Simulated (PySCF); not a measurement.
Input file for PySCF: R-B3LYP/6-311+G** on CH2O (SMILES C=O).

```python
from pyscf import gto, scf, dft, mp
from pyscf.data.elements import chemcore

mol = gto.M(
    atom='''
    C     0.17191962    0.23390376   -0.28015803
    O    -0.81601692   -0.03472223    0.34573301
    H     1.15052900    0.38757413    0.21128807
    H     0.15313179    0.34125618   -1.38118745
    ''',
    basis='6-311+g**',
    charge=0, spin=0, verbose=3, max_memory=1800)
mf = dft.RKS(mol, xc='b3lyp')
mf.conv_tol = 1e-8
mf.max_cycle = 100
mf.kernel()
if not mf.converged:
    mf = mf.newton().run(mf.mo_coeff, mf.mo_occ)
```

Program output:

```
converged SCF energy = -114.541742772118
```

The calculation finished and met its thresholds.

Cost: about 3 core-seconds (a rough figure).
